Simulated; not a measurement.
System: borane, BH₃ (charge 0, singlet). SMILES: B
Structure (B3LYP-D3(BJ)/def2-TZVP minimum search):
```
B
H 1 1.1893
H 1 1.1893 2 120.00
H 1 1.1893 2 120.00 3 180.00
```
Charge 0, spin multiplicity 1.

Atomisation energy built up term by term with the program (kcal/mol; UHF references for open shells; valence terms freeze the core; atomic spin-orbit terms are left out). Basis-set limits of correlation are two-point, X^-3; Hartree-Fock from the larger set (for Q and 5 zeta extrapolated as (X+1)exp(-9√X)).

```json
[
 {"term": "Hartree-Fock", "basis": "CBS(cc-pVQZ,cc-pV5Z)", "kcal/mol": "231.84"},
 {"term": "CCSD correlation", "basis": "CBS(cc-pVQZ,cc-pV5Z)", "kcal/mol": "47.43"},
 {"term": "(T)", "basis": "CBS(cc-pVQZ,cc-pV5Z)", "kcal/mol": "0.88"},
 {"term": "CCSDT - CCSD(T)", "basis": "cc-pVDZ", "kcal/mol": "-0.01"},
 {"term": "(Q)", "basis": "cc-pVDZ", "kcal/mol": "0.02"},
 {"term": "core correlation", "basis": "cc-pwCVTZ", "kcal/mol": "1.00"},
 {"term": "scalar relativity (X2C)", "basis": "cc-pVTZ-DK against cc-pVTZ", "kcal/mol": "-0.08"},
 {"term": "sum: De", "basis": "", "kcal/mol": "281.1"}
]
```

(T) makes 0.3 % of the CCSD(T) atomisation energy; under 5 % is typical of single-reference molecules.
